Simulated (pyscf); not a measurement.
## Four-centre exchange: `[NH2][AlH2]` + `[OH2]` → `[NH2][AlH2]` + `[OH2]`

Gas phase, singlet surface, charge 0. Bonds broken: Al2–H5, O7–H8. Bonds formed: Al2–H8, H5–O7. PySCF, gas phase, ωB97X-D3(BJ)/def2-SVP geometries. MP2 and CC: frozen core, UHF for open shells. ΔMP2 is the change of the MP2 total energy from the triple- to the quadruple-zeta basis.

Transition state (Å):

```xyz
9

N     -2.1379    -0.7073    -0.2307
Al    -1.0149     0.6480    -0.2081
H     -1.8876    -1.6659    -0.4510
H     -3.1294    -0.6437    -0.0248
H      0.8411     0.0021     0.8500
H     -1.4282     2.1253     0.1376
O      0.6815     0.1731    -0.6254
H      0.2782     0.5174    -2.0216
H      1.3218     0.9086    -0.6186
```

One imaginary mode, 1428i cm⁻¹; descent along it reached the two sides named, in the forms told below.

| bond | change | reactant side (Å) | saddle | product side |
|---|---|---|---|---|
| Al2–H5 | breaks | 1.603 | 2.232 | 2.581 |
| O7–H8 | breaks | 0.968 | 1.494 | 2.7 |
| Al2–H8 | forms | 2.6 | 2.231 | 1.605 |
| H5–O7 | forms | 2.7 | 1.494 | 0.968 |

Electronic energies relative to the separated reactants (eV):

```
level                             barrier  reaction energy  reverse barrier
--------------------------------  -------  ---------------  ---------------
ωB97X-D3(BJ)/def2-TZVP               3.85             0.00             3.85
PBE/def2-TZVP                        2.97             0.00             2.97
r²SCAN/def2-TZVP                     3.17             0.00             3.17
B3LYP-D3(BJ)/def2-TZVP               3.36             0.00             3.36
PBE0-D3(BJ)/def2-TZVP                3.44             0.00             3.44
M06-2X/def2-TZVP                     3.66             0.00             3.66
ωB97M-D3(BJ)/def2-TZVP               3.67             0.00             3.67
HF/def2-TZVP                         5.13             0.00             5.13
MP2/def2-QZVPP                       3.63             0.00             3.63
CCSD/def2-TZVPP                      3.81             0.00             3.81
CCSD(T)/def2-TZVPP                   3.47             0.00             3.47
CCSD(T)/def2-TZVPP + ΔMP2(QZVPP)     3.47             0.00             3.47
```

With CCSD(T)/def2-TZVPP + ΔMP2(QZVPP) energies and thermal terms (ideal gas, 1 atm, RRHO with modes under 100 cm⁻¹ raised to 100, one conformer, R ln 2 for chiral ones without a mode under 150 cm⁻¹), in eV:

```csv
T (K),ΔH‡,ΔG‡,ΔH,ΔG
298,3.28,3.72,0.00,0.00
600,3.31,4.15,0.00,0.00
900,3.36,4.56,0.00,0.00
1200,3.41,4.95,0.00,0.00
```

On the reactant side the descent ends in an adduct with a Al–O contact (not fully relaxed), 0.75 eV under the separated species and 4.60 eV under the saddle at ωB97X-D3(BJ)/def2-TZVP. On the product side the descent ends in an adduct with a Al–O contact (not fully relaxed), 0.75 eV under the separated species and 4.60 eV under the saddle at ωB97X-D3(BJ)/def2-TZVP. The same reactants have a lower exit, to H₂N–AlH–OH + H₂ (barrier -0.07 eV at ωB97M-D3(BJ), against +3.67 eV here). One saddle was located; it need not be the lowest between these sides. One closed-shell reference is unstable to symmetry breaking; treat the single-reference values with care. The CCSD(T) − MP2 part came from the unnamed code, without density fitting, on the same reference.
